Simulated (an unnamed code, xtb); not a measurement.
# C5H9+: 8 structures ranked

8 gas-phase structures of C5H9+, found in a search over its isomers (lower ones may exist). Each was relaxed with GFN2-xTB; where two conformers were screened, the lower at r2SCAN-D4/def2-SVP is listed:

A. `C/C=C/[CH+]C`, a singlet
B. `[CH2+]C=C(C)C`, a singlet
C. `[CH2+]/C(C)=C\C`, a singlet
D. `C/C=C\[CH+]C`, a singlet
E. `[CH2+]/C(C)=C/C`, a singlet
F. `C[C+]1CCC1`, a singlet
G. a singlet given by its coordinates
H. `[CH+]1CCCC1`, a singlet

G (Å):

```xyz
14

C    -1.1984    1.0773    1.0666
C    -0.6978    0.6649   -0.2227
C     0.0579    1.4514   -1.0729
C     1.1135    0.7461   -2.0003
C    -0.0942    1.2338   -2.6234
H    -2.2857    0.9398    1.0988
H    -0.9384    2.0976    1.3350
H    -0.8429    0.3808    1.8354
H    -0.9382   -0.3467   -0.5396
H     0.3008    2.4588   -0.7580
H     1.2475   -0.3152   -1.8475
H     2.0329    1.3087   -2.0772
H    -0.0875    2.1661   -3.1702
H    -0.8580    0.5359   -2.9341
```

Close contacts (Å): C1–C2 1.44, C2–C3 1.38, C3–C4 1.57, C3–C5 1.57, C4–C5 1.44, C1–H6 1.10, C1–H7 1.09, C1–H8 1.10, C2–H9 1.09, C3–H10 1.08, C4–H11 1.08, C4–H12 1.08, C5–H13 1.08, C5–H14 1.08.

Question: Make a reasoned guess at their ranking by r2SCAN-D4/def2-SVP single-point energy.

Answer: Calculated order at r2SCAN-D4/def2-SVP: A (0.0), D (11.9), B (21.0), H (35.6), G (46.3), E (49.5), C (60.2), F (72.1) kJ/mol. Less than 1 kcal/mol parts G and E, so the order within that pair means little.

Energies above the lowest of each column, in kJ/mol; the last columns are at B3LYP/6-31G* geometries and were run for some of them only (a dash: not run or not comparable):

```json
{"structure": "A", "GFN2-xTB": "23.8", "HF/STO-3G": "57.8", "r2SCAN-D4/def2-SVP": "0.0", "B3LYP/6-31G*": "0.0", "CCSD(T)/def2-SVP + ΔMP2/def2-TZVPP": "0.0"}
{"structure": "D", "GFN2-xTB": "34.4", "HF/STO-3G": "68.9", "r2SCAN-D4/def2-SVP": "11.9", "B3LYP/6-31G*": "12.9", "CCSD(T)/def2-SVP + ΔMP2/def2-TZVPP": "12.6"}
{"structure": "B", "GFN2-xTB": "37.1", "HF/STO-3G": "71.4", "r2SCAN-D4/def2-SVP": "21.0", "B3LYP/6-31G*": "21.1", "CCSD(T)/def2-SVP + ΔMP2/def2-TZVPP": "11.5"}
{"structure": "H", "GFN2-xTB": "0.0", "HF/STO-3G": "0.0", "r2SCAN-D4/def2-SVP": "35.6", "B3LYP/6-31G*": "51.2", "CCSD(T)/def2-SVP + ΔMP2/def2-TZVPP": "–"}
{"structure": "G", "GFN2-xTB": "40.0", "HF/STO-3G": "99.6", "r2SCAN-D4/def2-SVP": "46.3", "B3LYP/6-31G*": "–", "CCSD(T)/def2-SVP + ΔMP2/def2-TZVPP": "–"}
{"structure": "E", "GFN2-xTB": "77.6", "HF/STO-3G": "104.7", "r2SCAN-D4/def2-SVP": "49.5", "B3LYP/6-31G*": "–", "CCSD(T)/def2-SVP + ΔMP2/def2-TZVPP": "–"}
{"structure": "C", "GFN2-xTB": "81.0", "HF/STO-3G": "110.6", "r2SCAN-D4/def2-SVP": "60.2", "B3LYP/6-31G*": "–", "CCSD(T)/def2-SVP + ΔMP2/def2-TZVPP": "–"}
{"structure": "F", "GFN2-xTB": "14.6", "HF/STO-3G": "52.5", "r2SCAN-D4/def2-SVP": "72.1", "B3LYP/6-31G*": "–", "CCSD(T)/def2-SVP + ΔMP2/def2-TZVPP": "–"}
```

CCSD(T)/def2-SVP + ΔMP2/def2-TZVPP puts A lowest of those it was run on; GFN2-xTB picks H, HF/STO-3G picks H. CCSD(T)/def2-SVP + ΔMP2/def2-TZVPP orders those it was run on as A (0.0), B (11.5), D (12.6) kJ/mol. Less than 1 kcal/mol parts B and D, so the order within that pair means little. Some further structures that were screened fall inside this span and aren't listed. Flexible structures stand in one conformer each, not always the lowest. Frequencies (B3LYP/6-31G*) were run for A, B, D alone. ΔMP2 is the change of the MP2 energy from the smaller to the larger basis.

Over these structures GFN2-xTB departs from r2SCAN-D4/def2-SVP by 26.0 kJ/mol on average once a common shift is removed. The r2SCAN-D4/def2-SVP energy: about 1.6 s on a shared host (unnamed code, xtb 6.7.1 (Pople sets with spherical d functions)).

Hardware used for the timed runs behind this: 2 threads of Arm Neoverse V2. The machines were shared, and the unnamed code was a development build.
